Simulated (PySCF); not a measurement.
Simulated outer-valence photoelectron spectrum of `N#CCP`. Level of theory: EOM-IP-CCSD/aug-cc-pVDZ in PySCF, restricted Hartree–Fock reference, frozen core, non-relativistic, gas phase, PBE0-D3(BJ)/def2-SVP geometry.

Each root has a Gaussian of 0.4 eV full width with its one-hole share as area; cross sections and vibrations are left out, and the highest printed point is 100.

```json
{"ionisation energy (eV)": "9.8", "intensity": "0"}
{"ionisation energy (eV)": "10.0", "intensity": "7"}
{"ionisation energy (eV)": "10.2", "intensity": "39"}
{"ionisation energy (eV)": "10.4", "intensity": "56"}
{"ionisation energy (eV)": "10.6", "intensity": "20"}
{"ionisation energy (eV)": "10.8", "intensity": "2"}
{"ionisation energy (eV)": "11.0", "intensity": "0"}
{"ionisation energy (eV)": "11.2", "intensity": "0"}
{"ionisation energy (eV)": "11.4", "intensity": "0"}
{"ionisation energy (eV)": "11.6", "intensity": "0"}
{"ionisation energy (eV)": "11.8", "intensity": "6"}
{"ionisation energy (eV)": "12.0", "intensity": "44"}
{"ionisation energy (eV)": "12.2", "intensity": "100"}
{"ionisation energy (eV)": "12.4", "intensity": "76"}
{"ionisation energy (eV)": "12.6", "intensity": "27"}
{"ionisation energy (eV)": "12.8", "intensity": "43"}
{"ionisation energy (eV)": "13.0", "intensity": "52"}
{"ionisation energy (eV)": "13.2", "intensity": "19"}
{"ionisation energy (eV)": "13.4", "intensity": "28"}
{"ionisation energy (eV)": "13.6", "intensity": "58"}
{"ionisation energy (eV)": "13.8", "intensity": "39"}
{"ionisation energy (eV)": "14.0", "intensity": "44"}
{"ionisation energy (eV)": "14.2", "intensity": "54"}
{"ionisation energy (eV)": "14.4", "intensity": "18"}
{"ionisation energy (eV)": "14.6", "intensity": "2"}
{"ionisation energy (eV)": "14.8", "intensity": "0"}
{"ionisation energy (eV)": "15.0", "intensity": "0"}
{"ionisation energy (eV)": "15.2", "intensity": "0"}
{"ionisation energy (eV)": "15.4", "intensity": "0"}
{"ionisation energy (eV)": "15.6", "intensity": "0"}
{"ionisation energy (eV)": "15.8", "intensity": "0"}
{"ionisation energy (eV)": "16.0", "intensity": "6"}
{"ionisation energy (eV)": "16.2", "intensity": "36"}
{"ionisation energy (eV)": "16.4", "intensity": "56"}
{"ionisation energy (eV)": "16.6", "intensity": "22"}
{"ionisation energy (eV)": "16.8", "intensity": "2"}
{"ionisation energy (eV)": "17.0", "intensity": "5"}
{"ionisation energy (eV)": "17.2", "intensity": "33"}
{"ionisation energy (eV)": "17.4", "intensity": "56"}
{"ionisation energy (eV)": "17.6", "intensity": "24"}
{"ionisation energy (eV)": "17.8", "intensity": "3"}
```

Where are the maxima, and how many lines lie under the curve?

7 maxima, at 10.4, 12.3, 12.9, 13.6, 14.1, 16.4 and 17.4 eV, from 8 lines. At this width some lines have no maximum of their own.

List the lines with their holes.

```
E (eV)  leading hole (HF orbital)  area  Koopmans (eV)
 10.35                       HOMO  0.96          10.75
 12.17                     HOMO-1  0.95          12.57
 12.33                     HOMO-2  0.95          12.60
 12.93                     HOMO-5  0.92          15.29
 13.61                     HOMO-3  0.95          14.34
 14.14                     HOMO-4  0.94          14.94
 16.37                     HOMO-6  0.94          17.61
 17.38                     HOMO-7  0.93          19.27
```

The widest gap, 2.23 eV, lies between 14.14 and 16.37 eV. Only orbitals with −ε under 21 eV, eight at most, were ionised, so the high end of the curve may lack lines.

Shape of the structure used: `[N:1]#[C:2][CH2:3][PH2:4]`: H–P4–C3–C2 -47°, H–P4–C3–C2 47°.

One conformer stands for the species.

Run time: the PySCF run behind this (8 atoms in its input) took 2.5 min of wall time on one thread of Arm Neoverse N1, with a peak memory of 1.8 GiB. The host was shared, so the time is rough.
